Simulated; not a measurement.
Two structures of C2H4NS, doublet, reached by relaxing down either side of one saddle point (PBE0-D4/def2-TZVP). Energies are electronic, without zero-point energy. Program: an electronic-structure code. Basis: def2-TZVPP and def2-QZVPP. Cores are frozen in the correlated methods; orbitals are unrestricted. Extrapolation: Hartree–Fock as exp(−7.88 √X), correlation as X^−2.97. First:

H1  (0.472, 0.946, 0.666)
C2  (-0.432, 1.089, 0.070)
C3  (-0.763, -0.155, -0.592)
N4  (-1.004, -1.155, -1.106)
S5  (2.131, -1.857, 0.863)
H6  (-1.249, 1.396, 0.726)
H7  (-0.255, 1.873, -0.667)
H8  (1.101, -2.137, 0.040)
(Å)

Second:

```xyz
8
angstrom
H 2.4900 -0.9946 0.2123
C -0.9004 1.2872 -0.1178
C -1.1031 0.0991 -0.7829
N -1.2605 -0.9147 -1.3345
S 1.6645 -1.1825 1.2532
H -0.1220 1.3409 0.6318
H -1.5133 2.1485 -0.3438
H 0.7448 -1.7840 0.4816
```

(1) Which bonds change from the first to the second?

(2) Give the saddle point's structure and its height above each. (To be estimated.)

T1 diagnostic: at most 0.029. ⟨S²⟩ of the unrestricted Hartree–Fock references: 0.76 to 0.93 (a pure state has 0.75). The unrestricted reference is spin-contaminated, which hurts MP2 most.

Answers

(1) C₂H₃N (CC#N) + HS → C₂H₂N ([CH2][C][N]) + H₂S; bonds formed: H1–S5; bonds broken: H1–C2.

(2) The calculation gives: 87.2 kJ/mol above the first and 50.4 kJ/mol above the second (CCSD(T) at an estimated basis limit (MP2 extrapolated from triple and quadruple zeta, plus CCSD(T) − MP2 in triple zeta)).
H1  (0.735, 0.027, 0.505)
C2  (-0.380, 0.829, -0.014)
C3  (-1.159, -0.052, -0.783)
N4  (-1.771, -0.811, -1.405)
S5  (1.847, -0.831, 0.997)
H6  (-0.802, 1.148, 0.933)
H7  (0.195, 1.569, -0.561)
H8  (1.334, -1.878, 0.329)
(Å)

Labels in which every atom is bracketed show which atoms are joined, not bond orders.

For scale, one of the runs: CCSD(T)/def2-TZVPP, 191 basis functions, launched by `dft run in.yaml --threads 4 --pin off --events-out ev --progress --plain --max-ram 9574MiB`. Time: 2.6 min of wall clock on 4 CPU threads of an Arm Neoverse V1; the host was shared. Peak host memory: 5.4 GiB.
